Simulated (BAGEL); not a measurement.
# HF/def2-TZVP (density fitting with tzvpp-jkfit, max step 0.1) run of AlH6P (SMILES [AlH3-][PH3+])

We compute a geometry optimisation of AlH6P. 

The results are computed with BAGEL 1.2.2.

## 1. The molecule

The species is AlH6P (8 atoms), typed as a singlet with charge 0. As SMILES, `[AlH3-][PH3+]`. The shape comes from a force field and isn't a relaxed structure. The run starts from this shape.

Bond lengths: Al1–P2 2.253 Å, Al1–H3 1.546 Å, Al1–H4 1.560 Å, Al1–H5 1.636 Å, P2–H6 1.425 Å, P2–H7 1.427 Å, P2–H8 1.367 Å. Some angles: Al1–P2–H6 109.8°, Al1–P2–H7 108.2°, Al1–P2–H8 111.1°, P2–Al1–H3 113.8°, P2–Al1–H4 109.5°, P2–Al1–H5 110.0°, H6–P2–H7 108.7°, H6–P2–H8 109.0°, H7–P2–H8 110.0°, H3–Al1–H4 108.3°.

## 2. A geometry optimisation at HF/def2-TZVP (density fitting with tzvpp-jkfit, max step 0.1)

Input file hf.json:

```json
{ "bagel" : [

{
  "title" : "molecule",
  "basis" : "def2-tzvp.json",
  "df_basis" : "tzvpp-jkfit",
  "angstrom" : false,
  "geometry" : [
    { "atom" : "Al", "xyz" : [ -0.63022366,  0.16969741, -1.96077983 ] },
    { "atom" : "P", "xyz" : [  0.71563928, -0.29460830,  2.05148668 ] },
    { "atom" : "H", "xyz" : [  0.77044134, -1.52897741, -3.87998568 ] },
    { "atom" : "H", "xyz" : [ -3.51092217, -0.44125105, -2.11176894 ] },
    { "atom" : "H", "xyz" : [ -0.34903242,  3.12258345, -2.83383330 ] },
    { "atom" : "H", "xyz" : [  1.63877050,  2.05810072,  2.98160988 ] },
    { "atom" : "H", "xyz" : [  2.73462267, -2.08247819,  2.06301401 ] },
    { "atom" : "H", "xyz" : [ -1.19525177, -1.11096999,  3.58462149 ] }
  ]
},
{
  "title" : "optimize",
  "internal" : false,
  "maxstep" : 0.1,
  "maxiter" : 40,
  "method" : [
    { "title" : "hf" }
  ]
}

]}
```

The basis set def2-TZVP is read from a file made from the Basis Set Exchange's data (not shown).

Run with:

```
$ BAGEL_NUM_THREADS=1 BAGEL hf.json > hf.out
```

What it wrote:

```text
* using 1 threads per process

  ===============================================================
  ===============================================================

  *** Geometry ***

  { "atom" : "Al", "xyz" : [     -0.630224,      0.169697,     -1.960780 ] },
  { "atom" : "P", "xyz" : [      0.715639,     -0.294608,      2.051487 ] },
  { "atom" : "H", "xyz" : [      0.770441,     -1.528977,     -3.879986 ] },
  { "atom" : "H", "xyz" : [     -3.510922,     -0.441251,     -2.111769 ] },
  { "atom" : "H", "xyz" : [     -0.349032,      3.122583,     -2.833833 ] },
  { "atom" : "H", "xyz" : [      1.638770,      2.058101,      2.981610 ] },
  { "atom" : "H", "xyz" : [      2.734623,     -2.082478,      2.063014 ] },
  { "atom" : "H", "xyz" : [     -1.195252,     -1.110970,      3.584621 ] },

  Number of auxiliary basis functions:      364

  Since a DF basis is specified, we compute 2- and 3-index integrals:
    o Being stored without compression. Storage requirement is 0.035 GB

  Number of basis functions:      110
  Number of electrons      :       34

    * METHOD: MOLECULE                             0.18

    * Use approximate Hessian for optimization

  *** RHF ***

  === Nuclear Repulsion ===
    92.6677535370

      * DIIS with orbital gradients will be used.

  === RHF iteration (def2-tzvp.json) ===
      0       -586.03741743          0.01005551           0.05
      1       -586.09989174          0.00284418           0.05
      2       -586.10594275          0.00071050           0.05
      3       -586.10630257          0.00014829           0.06
      4       -586.10632516          0.00003524           0.06
      5       -586.10632639          0.00000779           0.05
      6       -586.10632645          0.00000210           0.05
      7       -586.10632646          0.00000044           0.05
      8       -586.10632646          0.00000009           0.05
      9       -586.10632646          0.00000003           0.05
     10       -586.10632646          0.00000001           0.05
    * SCF iteration converged.

    * Permanent dipole moment:
           (   -1.000751,     0.458592,    -2.765617) a.u.

  * Nuclear energy gradient

    o Atom   0
        x          0.0268302513
        y         -0.0297489150
        z          0.0685184984
    o Atom   1
        x         -0.0323333576
        y         -0.0059192428
        z         -0.0107254667
    o Atom   2
        x         -0.0162667583
        y          0.0141424067
        z          0.0005715383
    o Atom   3
        x          0.0129575848
        y          0.0065499273
        z         -0.0115251074
    o Atom   4
        x         -0.0060884041
        y          0.0028893102
        z         -0.0118853346
    o Atom   5
        x          0.0028491661
        y          0.0193826479
        z         -0.0047996067
    o Atom   6
        x          0.0115950115
        y         -0.0118213813
        z         -0.0138055844
    o Atom   7
        x          0.0004565062
        y          0.0045252469
        z         -0.0163489368
  * Gradient computed with                              1.62

  === Convergence status ===

                         Maximum     Tolerance   Converged?
  * Gradient            0.068518      0.000300           No
  * Displacement        0.067870      0.001200           No
  * Energy change    -586.106326      0.000001           No

  *** Geometry optimization started ***
     iter         energy               grad rms       time

      1       -586.10632646          0.02005203        2.38
      2       -586.11452461          0.01491636        2.25
      3       -586.12094684          0.01175236        2.22
      4       -586.12281405          0.01180722        2.26
      5       -586.11997895          0.01273391        2.25
      6       -586.12306672          0.01244694        2.04
      7       -586.12624187          0.01224672        2.11
      8       -586.12944021          0.01176066        2.05
      9       -586.13254978          0.01080456        2.03
     10       -586.13540900          0.00937942        2.03
     11       -586.13783985          0.00758251        2.01
     12       -586.13968488          0.00552520        2.07
     13       -586.14082641          0.00329547        2.06
     14       -586.14121104          0.00171955        2.13
     15       -586.14053487          0.00399323        2.08
     16       -586.14137129          0.00181467        2.09
     17       -586.14147133          0.00160072        2.07
     18       -586.14175701          0.00184798        2.02
     19       -586.14187745          0.00168427        2.07
     20       -586.14207448          0.00136232        2.16
     21       -586.14213788          0.00128039        2.20
     22       -586.14139543          0.00506760        2.36
     23       -586.14200749          0.00204067        2.30
     24       -586.14210001          0.00160769        2.22
     25       -586.14217493          0.00115261        2.20
     26       -586.14195423          0.00355938        2.20
     27       -586.14210567          0.00260308        2.10
     28       -586.14222232          0.00099539        2.09
     29       -586.14226598          0.00059649        2.12
     30       -586.14228349          0.00034875        2.06
     31       -586.14229097          0.00017585        2.00
     32       -586.14228728          0.00047774        2.01
     33       -586.14229326          0.00018123        2.01
     34       -586.14229428          0.00013170        1.86
     35       -586.14229581          0.00012631        2.01

  *** Geometry ***

  { "atom" : "Al", "xyz" : [     -0.783047,      0.220298,     -2.416573 ] },
  { "atom" : "P", "xyz" : [      0.797900,     -0.306426,      2.298271 ] },
  { "atom" : "H", "xyz" : [     -1.526090,     -2.643624,     -2.944563 ] },
  { "atom" : "H", "xyz" : [     -2.989200,      2.184021,     -1.856745 ] },
  { "atom" : "H", "xyz" : [      1.784668,      1.268850,     -3.577701 ] },
  { "atom" : "H", "xyz" : [      3.335344,      0.192050,      2.814737 ] },
  { "atom" : "H", "xyz" : [      0.569918,     -2.668626,      3.449760 ] },
  { "atom" : "H", "xyz" : [     -0.333219,      1.203787,      4.141723 ] },

    * METHOD: OPTIMIZE                            74.11

  ===============================================================
```

Wall time 75 s (1 thread of AMD EPYC 7R43 (Zen 3), shared host); peak memory 0.22 GiB.

The path in brief:

```csv
step,energy from the first frame kept (eV),largest force (eV/Å)
0,0.0000,4.0814
2,-0.3978,2.3365
4,-0.3715,1.6367
6,-0.5419,1.6579
8,-0.7136,1.5459
10,-0.8575,1.0621
12,-0.9388,0.4773
14,-0.9309,0.6972
16,-0.9563,0.2020
18,-0.9674,0.2312
20,-0.9745,0.1645
22,-0.9709,0.3120
24,-0.9755,0.1649
26,-0.9736,0.4587
28,-0.9780,0.0935
30,-0.9786,0.0258
32,-0.9787,0.0209
34,-0.9788,0.0154
```

After the run. Bond lengths: Al1–P2 2.646 Å, Al1–H3 1.590 Å, Al1–H4 1.591 Å, Al1–H5 1.591 Å, P2–H6 1.395 Å, P2–H7 1.396 Å, P2–H8 1.396 Å. Some angles: Al1–P2–H6 118.0°, Al1–P2–H7 118.6°, Al1–P2–H8 117.6°, P2–Al1–H3 98.2°, P2–Al1–H4 97.2°, P2–Al1–H5 97.5°, H6–P2–H7 99.6°, H6–P2–H8 99.6°, H7–P2–H8 99.8°, H3–Al1–H4 118.3°.

## 3. Summary of results

Level: HF/def2-TZVP (density fitting with tzvpp-jkfit, max step 0.1).

| quantity | value |
| --- | --- |
| total energy at the end | -586.14230 Eh |

At the final geometry: Bond lengths: Al1–P2 2.646 Å, Al1–H3 1.590 Å, Al1–H4 1.591 Å, Al1–H5 1.591 Å, P2–H6 1.395 Å, P2–H7 1.396 Å, P2–H8 1.396 Å. Some angles: Al1–P2–H6 118.0°, Al1–P2–H7 118.6°, Al1–P2–H8 117.6°, P2–Al1–H3 98.2°, P2–Al1–H4 97.2°, P2–Al1–H5 97.5°, H6–P2–H7 99.6°, H6–P2–H8 99.6°, H7–P2–H8 99.8°, H3–Al1–H4 118.3°. The optimisation took 35 steps and changed the energy by -0.979 eV.
